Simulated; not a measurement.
The input (input.yaml):

```yaml
crystal:
  periodic: [false, false, false]
  atoms:
    - { symbol: O, position_ang: [-1.240934, 0.20954, -1.319659] }
    - { symbol: C, position_ang: [-0.206077, 0.574988, -0.693594] }
    - { symbol: Si, position_ang: [0.615862, -0.314735, 0.84045] }
    - { symbol: H, position_ang: [-1.672393, -0.610449, -0.994036] }
    - { symbol: H, position_ang: [0.209768, 1.501081, -1.126926] }
    - { symbol: H, position_ang: [0.571259, 0.745363, 1.875596] }
    - { symbol: H, position_ang: [1.975272, -0.616473, 0.331932] }
    - { symbol: H, position_ang: [-0.252766, -1.489314, 1.086227] }
total_charge: 1
basis:
  gaussian: { orbitals: def2-SVPD }
hamiltonian:
  xc: b3lyp
neb:
  order_check: false
  images: 5
  f_tol: 0.03
  max_iterations: 60
  spring: 0.1
  final_atoms:
    - { symbol: O, position_ang: [-0.82522019, 0.48715557, -1.18181749] }
    - { symbol: C, position_ang: [0.31166166, 0.8802181, -0.49284061] }
    - { symbol: Si, position_ang: [0.6995577, -0.35449106, 0.95020978] }
    - { symbol: H, position_ang: [-1.39041606, -0.31453205, -0.98950554] }
    - { symbol: H, position_ang: [-1.1225318, 1.0406781, -1.94135974] }
    - { symbol: H, position_ang: [0.6409829, 0.51463187, 2.15014559] }
    - { symbol: H, position_ang: [2.05314176, -0.85049342, 0.6032388] }
    - { symbol: H, position_ang: [-0.36718497, -1.40316611, 0.90191921] }
  initial_path:
    images:
      - { positions_ang: [[-1.240934, 0.20954, -1.319659], [-0.206077, 0.574988, -0.693594], [0.615862, -0.314735, 0.84045], [-1.672393, -0.610449, -0.994036], [0.209768, 1.501081, -1.126926], [0.571259, 0.745363, 1.875596], [1.975272, -0.616473, 0.331932], [-0.252766, -1.489314, 1.086227]] }
      - { positions_ang: [[-1.17312013, 0.25697926, -1.30129115], [-0.14939824, 0.59303682, -0.65549324], [0.63308851, -0.33347566, 0.87424804], [-1.63051208, -0.55950468, -1.00479328], [0.01998607, 1.4636238, -1.26605524], [0.58207904, 0.71290922, 1.91133168], [1.98084918, -0.6481252, 0.36586778], [-0.26298135, -1.48544258, 1.07617541]] }
      - { positions_ang: [[-1.10530626, 0.30441852, -1.28292329], [-0.09271948, 0.61108564, -0.61739248], [0.65031503, -0.35221632, 0.90804608], [-1.58863116, -0.50856035, -1.01555056], [-0.16979586, 1.42616661, -1.40518448], [0.59289908, 0.68045545, 1.94706736], [1.98642636, -0.6797774, 0.39980357], [-0.27319671, -1.48157115, 1.06612381]] }
      - { positions_ang: [[-1.03749239, 0.35185778, -1.26455544], [-0.03604071, 0.62913446, -0.57929172], [0.66754154, -0.37095697, 0.94184412], [-1.54675024, -0.45761603, -1.02630784], [-0.35957779, 1.38870941, -1.54431372], [0.60371912, 0.64800167, 1.98280304], [1.99200354, -0.71142959, 0.43373935], [-0.28341206, -1.47769973, 1.05607222]] }
      - { positions_ang: [[-0.96673499, 0.39695704, -1.23697612], [0.07986008, 0.71282901, -0.55047468], [0.67821359, -0.36546833, 0.94463268], [-1.49463885, -0.40992137, -1.01404041], [-0.61389579, 1.27269897, -1.6766624], [0.61614038, 0.60354507, 2.03858389], [2.01238294, -0.7577842, 0.49023917], [-0.31133637, -1.45285519, 1.00468788]] }
      - { positions_ang: [[-0.89597759, 0.44205631, -1.20939681], [0.19576087, 0.79652355, -0.52165765], [0.68888565, -0.3599797, 0.94742123], [-1.44252745, -0.36222671, -1.00177297], [-0.8682138, 1.15668853, -1.80901107], [0.62856164, 0.55908847, 2.09436474], [2.03276235, -0.80413881, 0.54673898], [-0.33926067, -1.42801065, 0.95330354]] }
      - { positions_ang: [[-0.82522019, 0.48715557, -1.18181749], [0.31166166, 0.8802181, -0.49284061], [0.6995577, -0.35449106, 0.95020978], [-1.39041606, -0.31453205, -0.98950554], [-1.1225318, 1.0406781, -1.94135974], [0.6409829, 0.51463187, 2.15014559], [2.05314176, -0.85049342, 0.6032388], [-0.36718497, -1.40316611, 0.90191921]] }
```

Run as:

```bash
$ dft run input.yaml --threads 2 --pin off --max-ram 3072MiB --backend cpu --events-out ev --progress --plain --runs-dir out
```

Hardware: 2 threads of Arm Neoverse V1, on a shared host.

Problem. Roughly how long does this run take, and how much memory?

Solution. 94 s, with a peak of 0.18 GiB, for 9 band iterations.
